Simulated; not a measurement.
Cost and result for the atomization energy of C2H2FN, SMILES `FC1C=N1` (6 atoms, 6 bonds).

```xyz
6

F    -1.230    0.810    0.811
C     0.004    0.424    0.387
C     0.125   -0.701   -0.469
N     0.212    0.405   -1.066
H     0.774    0.819    1.040
H     0.115   -1.758   -0.703
```

The species carries charge 0 and has multiplicity 1. The geometry is a stationary point of PBE0-D4/def2-TZVP. Program: an electronic-structure code. All runs use 2 threads of an Arm Neoverse V1 on a shared host. Times are those of one run each, without the atoms' runs, and a repeat can differ threefold. Electronic energies, without spin–orbit coupling; frozen cores. CCSD(T)/CBS adds CCSD(T) − MP2 in def2-TZVPP to the MP2 limit, and its time is that of the two runs behind it. T1 = 0.012.

CCSD(T)/CBS is a level of theory with its own doubt, some kJ/mol a heavy atom from the limit and from the frozen cores, so smaller differences don't rank the functionals.

| level | functions | wall time | atomization (kcal/mol) | difference from CCSD(T)/CBS | per bond |
| --- | --- | --- | --- | --- | --- |
| LDA (SPW92)/def2-TZVPP | 152 | 0.7 s | 699.1 | 119.5 | 19.9 |
| revPBE-D4/def2-TZVPP | 152 | 1.1 s | 593.4 | 13.8 | 2.3 |
| CCSD(T)/def2-SVP | 66 | 1.3 s | 548.0 | -31.6 | -5.3 |
| PBE-D4/def2-TZVPP (with forces) | 152 | 1.4 s | 614.9 | 35.3 | 5.9 |
| PBE0-D4/def2-TZVPP | 152 | 1.4 s | 590.1 | 10.5 | 1.8 |
| BHLYP-D4/def2-TZVPP | 152 | 1.5 s | 549.0 | -30.6 | -5.1 |
| CAM-B3LYP-D4/def2-TZVPP | 152 | 1.7 s | 585.5 | 5.9 | 1.0 |
| PBE-QIDH/def2-TZVPP | 152 | 2.7 s | 578.3 | -1.3 | -0.2 |
| ωB97X-V/def2-TZVPP | 152 | 4.5 s | 585.7 | 6.1 | 1.0 |
| ωB97M-V/def2-TZVPP (with forces) | 152 | 6 s | 585.7 | 6.1 | 1.0 |
| MP2/def2-QZVPP | 288 | 8.5 s | 594.1 | 14.5 | 2.4 |
| CCSD(T)/def2-TZVPP | 152 | 22 s | 560.7 | -18.9 | -3.2 |
| CCSD(T)/CBS(def2) | – | 31 s | 579.6 | 0.0 | 0.0 |

From BLYP to BHLYP (50 % exact exchange), in def2-TZVPP and without D4, the atomization energy moves by −39.9 kcal/mol: exact exchange takes away binding that semilocal exchange gives to molecules. Leaving LDA and LC-ωPBE aside and taking each functional with its dispersion term where it has one, the values spread over 65.9 kcal/mol, from BHLYP-D4 to PBE-D4. LDA lies +86.0 kcal/mol from PBE without D4, its usual overbinding. At CCSD(T), def2-SVP lies −31.6 kcal/mol from the extrapolated value and def2-TZVPP −18.9 kcal/mol: correlation converges slowly with the basis, and small sets miss more of it in the bonded molecule than in its fragments.
